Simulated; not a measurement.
**Abstraction of F: C3H7F + C2H3F2 → C3H7 + C2H3F3**

Species: C3H7F (2-fluoropropane) `CC(C)F`, singlet; C2H3F2 `[CH2]C(F)F`, doublet; C3H7 `C[CH]C`, doublet; C2H3F3 (1,1,2-trifluoroethane) `FCC(F)F`, singlet. A radical takes F: the energy is the difference in strength between two C–F bonds in different surroundings.

Shapes, held fixed at every level: PBE0-D4/def2-TZVP. Flexible molecules stand in one conformer, not always the lowest. Programs: an electronic-structure code. The zero-point and thermal change to 298 K, harmonic and unscaled (PBE0-D4/def2-TZVP), is +1.7 kJ/mol.

```json
{"level": "SPW92/def2-TZVPP", "kind": "LDA", "ΔH(298 K) (kJ/mol)": "+7.2", "less CCSD(T)/CBS estimate": "-9.8", "core time (sum over the molecules)": "8.7 s"}
{"level": "r2SCAN-D4/def2-TZVPP", "kind": "meta-GGA", "ΔH(298 K) (kJ/mol)": "+14.0", "less CCSD(T)/CBS estimate": "-3.0", "core time (sum over the molecules)": "31 s"}
{"level": "B3LYP-D4/def2-TZVPP", "kind": "global hybrid", "ΔH(298 K) (kJ/mol)": "+11.5", "less CCSD(T)/CBS estimate": "-5.5", "core time (sum over the molecules)": "26 s"}
{"level": "BHLYP-D4/def2-TZVPP", "kind": "global hybrid", "ΔH(298 K) (kJ/mol)": "+13.9", "less CCSD(T)/CBS estimate": "-3.1", "core time (sum over the molecules)": "20 s"}
{"level": "wB97M-V/def2-TZVPP", "kind": "range-separated hybrid", "ΔH(298 K) (kJ/mol)": "+14.5", "less CCSD(T)/CBS estimate": "-2.5", "core time (sum over the molecules)": "67 s"}
{"level": "CCSD/def2-TZVPP", "kind": "coupled cluster or CI", "ΔH(298 K) (kJ/mol)": "+15.9", "less CCSD(T)/CBS estimate": "-1.1", "core time (sum over the molecules)": "–"}
{"level": "CCSD(T)/CBS estimate", "kind": "coupled cluster or CI", "ΔH(298 K) (kJ/mol)": "+17.0", "less CCSD(T)/CBS estimate": "0.0", "core time (sum over the molecules)": "23 min"}
```

The highest level, CCSD(T)/CBS estimate, gives ΔH(298 K) = +17.0 kJ/mol; the levels span +7.2 to +17.0. The column of differences is taken from that level and isn't an error. No measured value is set beside it here. Open shells run unrestricted unless RO is named. The CBS estimate extrapolates MP2 from def2-TZVPP and def2-QZVPP and adds CCSD(T) − MP2 in the triple-zeta set, cores frozen. Core time is wall time times threads, on shared x86 and Arm servers, and rough.

Cost: 28 of the runs behind this (inputs of 7 to 11 atoms) took 0.7 s to 6.4 min of wall time each (median 3.9 s), on 2 threads of AMD EPYC 7R13 (where recorded), plus one NVIDIA H100 GPU for one of the runs. For example: BHLYP-D4/def2-TZVPP single point (4 runs), 1.4 to 3.3 s each on 2 threads; r2SCAN-D4/def2-TZVPP single point (4 runs), 2.4 to 4.7 s each on 2 threads; wB97M-V/def2-TZVPP single point (4 runs), 4.8 to 11 s each on 2 threads; PBE0-D4/def2-TZVP vibrational analysis (4 runs), 59 s to 2 min each on 2 threads. Each time covers all that its run computed. Some hosts and some GPUs were shared, so the times are rough. The program was a development build.
